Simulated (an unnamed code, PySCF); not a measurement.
Species: CF₄, charge 0, singlet. CF4 (tetrafluoromethane, SMILES FC(F)(F)F).
B3LYP-D3(BJ)/def2-TZVP minimum from the unnamed code:
```xyz
5

C      0.0000     0.0000     0.0000
F      0.7629     0.7657     0.7682
F     -0.7843    -0.7493     0.7628
F     -0.7467     0.7653    -0.7843
F      0.7680    -0.7817    -0.7466
```

Quantity: enthalpy of formation at 298 K (by atomisation, with ideal-gas terms from PySCF's Hessian at B3LYP-D3(BJ)/def2-TZVP and the atoms' measured values of the G2/97 table; no spin-orbit terms), in kcal/mol. Radicals and triplets start from unrestricted determinants; spin-orbit coupling is neglected. CBS(X,Y): correlation extrapolated as X^-3, Hartree-Fock from the larger set (Q,5: extrapolated as (X+1)exp(-9√X)). A bracket is a step between two methods taken in the basis named. Functionals run without relativity, which enters their misses. Double hybrids freeze cores in their MP2 part. 'core' is core correlation in cc-pwCVTZ, 'X2C' scalar relativity in cc-pVTZ-DK, both at CCSD(T).

Measured: -223.1 kcal/mol, -933.4 kJ/mol (Active Thermochemical Tables 1.112 (ions: stationary electron), as tabulated in the package chemicals); atomic spin-orbit terms, which the calculations lack, would raise the computed values.

What does PBE/def2-TZVPD (unnamed code) give here, and how do the other levels compare?

PBE gives -249.4 kcal/mol, 26.3 kcal/mol below it. Errors of the others: r2SCAN/def2-TZVPD (unnamed code) -5.6; B3LYP/def2-TZVPD (unnamed code) 8.6; PBE0/def2-TZVPD (unnamed code) -1.7; B2PLYP/def2-TZVPD (unnamed code) 5.7; CCSD(T)/CBS(cc-pVQZ,cc-pV5Z) + core + X2C (unnamed code) -2.2; CCSD(T)/CBS(cc-pVQZ,cc-pV5Z) + [CCSDT(Q) - CCSD(T)]/cc-pVDZ + core + X2C (unnamed code) -3.0 kcal/mol. Nearer than PBE: r2SCAN/def2-TZVPD, B3LYP/def2-TZVPD, PBE0/def2-TZVPD, B2PLYP/def2-TZVPD, CCSD(T)/CBS(cc-pVQZ,cc-pV5Z) + core + X2C, CCSD(T)/CBS(cc-pVQZ,cc-pV5Z) + [CCSDT(Q) - CCSD(T)]/cc-pVDZ + core + X2C. Part of the coupled-cluster levels' miss comes from the atomic spin-orbit terms left out here, mostly those of the four F atoms: with them, the computed values would rise towards the measured one.
